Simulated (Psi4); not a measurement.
Interaction energy of CH4 ··· C2H6 (SMILES C and CC), singlet. Monomers: optimised at B3LYP-D3(BJ) (def2-TZVP), held rigid. Orientation: lowest of the rigid-body minima from ten starts at GFN2-xTB. Only R, the distance of the centres of mass, is varied, so the lowest point isn't the relaxed dimer.

Methods: PBE/def2-TZVP, counterpoise-corrected (Psi4); PBE-D3(BJ)/def2-TZVP, counterpoise-corrected (Psi4); PBE0-D3(BJ)/def2-TZVP, counterpoise-corrected (Psi4); SAPT0/jun-cc-pVDZ, frozen core (Psi4).

Interaction energies in kJ/mol; the last columns give the difference from SAPT0:

| R / Å | PBE/def2-TZVP | PBE-D3(BJ)/def2-TZVP | PBE0-D3(BJ)/def2-TZVP | SAPT0/jun-cc-pVDZ | PBE/def2-TZVP − SAPT0/jun-cc-pVDZ | PBE-D3(BJ)/def2-TZVP − SAPT0/jun-cc-pVDZ | PBE0-D3(BJ)/def2-TZVP − SAPT0/jun-cc-pVDZ |
|---|---|---|---|---|---|---|---|
| 3.37 | 4.86 | -0.46 | -0.18 | 3.08 | 1.78 | -3.54 | -3.26 |
| 3.53 | 1.95 | -2.74 | -2.38 | 0.52 | 1.43 | -3.26 | -2.90 |
| 3.79 | -0.28 | -4.01 | -3.61 | -1.18 | 0.90 | -2.83 | -2.43 |
| 3.96 | -0.84 | -4.00 | -3.62 | -1.47 | 0.62 | -2.53 | -2.15 |
| 4.20 | -1.06 | -3.52 | -3.20 | -1.42 | 0.36 | -2.10 | -1.78 |
| 4.38 | -1.00 | -3.02 | -2.75 | -1.26 | 0.25 | -1.76 | -1.50 |
| 4.65 | -0.78 | -2.27 | -2.08 | -0.97 | 0.19 | -1.29 | -1.11 |
| 4.93 | -0.54 | -1.62 | -1.50 | -0.72 | 0.18 | -0.89 | -0.77 |
| 5.49 | -0.21 | -0.78 | -0.74 | -0.39 | 0.18 | -0.39 | -0.35 |
| 6.18 | -0.05 | -0.33 | -0.33 | -0.19 | 0.13 | -0.14 | -0.14 |
| 7.13 | -0.01 | -0.12 | -0.12 | -0.08 | 0.07 | -0.04 | -0.04 |
| 8.42 | 0.00 | -0.04 | -0.04 | -0.03 | 0.03 | -0.01 | -0.01 |

PBE/def2-TZVP is furthest from SAPT0/jun-cc-pVDZ at 3.37 (1.78 kJ/mol, above); its mean absolute difference over the points is 0.51 kJ/mol.

PBE-D3(BJ)/def2-TZVP is furthest from SAPT0/jun-cc-pVDZ at 3.37 (-3.54 kJ/mol, below); its mean absolute difference over the points is 1.57 kJ/mol.

PBE0-D3(BJ)/def2-TZVP is furthest from SAPT0/jun-cc-pVDZ at 3.37 (-3.26 kJ/mol, below); its mean absolute difference over the points is 1.37 kJ/mol.
